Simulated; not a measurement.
Input:

Input:
```yaml
crystal:
  periodic: [false, false, false]
  atoms:
    - {symbol: Si, position_ang: [0.00120404, 0.00180886, 1.38646730]}
    - {symbol: Si, position_ang: [-0.00120404, -0.00180886, -1.38646730]}
    - {symbol: H, position_ang: [0.00036886, 1.45904824, 1.58578438]}
    - {symbol: H, position_ang: [-1.25989583, -0.72729025, 1.58973123]}
    - {symbol: H, position_ang: [1.26366332, -0.72554387, 1.58753743]}
    - {symbol: H, position_ang: [-0.02742193, -1.45881578, -1.58576119]}
    - {symbol: H, position_ang: [-1.24993550, 0.74885627, -1.58757977]}
    - {symbol: H, position_ang: [1.27322108, 0.70374539, -1.58971209]}
basis:
  gaussian:
    orbitals: 6-31G*
total_charge: 1
magnetization: {spin_polarized: true, initial_magnetization: 1}
correlation: {method: ccsd_t, electrons: outside_noble_gas}
```

Task: What final total energy does it print?

Result: -581.16926 Eh (CCSD(T)/6-31G*).
